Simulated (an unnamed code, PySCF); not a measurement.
Reaction (SMILES): COC(C)C -> C[CH]C + C[O] (the C-O bond at the site shown breaks; other sites are not compared here)
Geometries: B3LYP-D3(BJ)/def2-TZVP minima from the unnamed code, one conformer each, not searched for the lowest.
Geometry of the first species:
```xyz
15

C     -0.1469     1.5674     0.1858
C     -0.4585     0.0755     0.2483
C     -1.7711    -0.2620    -0.4354
O      0.5451    -0.7063    -0.3968
C      1.7693    -0.7879     0.2970
H      0.7860     1.8099     0.6955
H     -0.9432     2.1408     0.6641
H     -0.0656     1.8890    -0.8545
H     -0.5108    -0.2339     1.3034
H     -1.7280     0.0185    -1.4896
H     -1.9690    -1.3321    -0.3733
H     -2.5977     0.2754     0.0320
H      2.3021     0.1694     0.3228
H      2.3875    -1.5139    -0.2296
H      1.6207    -1.1310     1.3296
```
Charge 0, spin multiplicity 1.

Wanted: bond dissociation energy (enthalpy at 298 K, with B3LYP-D3(BJ) rigid-rotor harmonic-oscillator terms from PySCF), in kcal/mol. Valence correlation only, unless marked. Open shells are spin-unrestricted. Spin-orbit coupling is left out. No relativistic terms. CBS marks a two-point X^-3 extrapolation of the correlation energy; Hartree-Fock from the larger set. The bracket is a focal-point correction in the basis named.

From measured enthalpies of formation at 298 K: 85.8 kcal/mol (COC(C)C -60.2, CRC Handbook; C[CH]C 21.5, G2/97 table; C[O] 4.1, G2/97 table). It holds spin-orbit effects, and any other conformers, which the calculations lack, and core correlation, which the frozen-core levels lack. This is an older compilation, not checked against later work.

```csv
level,program,bond dissociation energy (kcal/mol),error against measurement
B3LYP-D4/def2-TZVPD,unnamed code + dftd4,77.0,-8.8
B3LYP/def2-TZVPD,unnamed code,73.5,-12.3
PBE0-D4/def2-TZVPD,unnamed code + dftd4,78.9,-6.9
PBE0/def2-TZVP,unnamed code,77.1,-8.7
BHLYP-D4/def2-TZVPD,unnamed code + dftd4,74.1,-11.7
wB97M-V/def2-TZVPD,unnamed code,83.5,-2.3
B2PLYP-D3(BJ)/def2-TZVPD,unnamed code + dftd3,81.5,-4.3
MP2/cc-pVTZ,unnamed code,94.1,8.3
CCSD/cc-pVTZ,unnamed code,81.1,-4.7
"RI-MP2/CBS(cc-pVTZ,cc-pVQZ)+[CCSD(T)-MP2]/cc-pVTZ",unnamed code,87.2,1.4
```
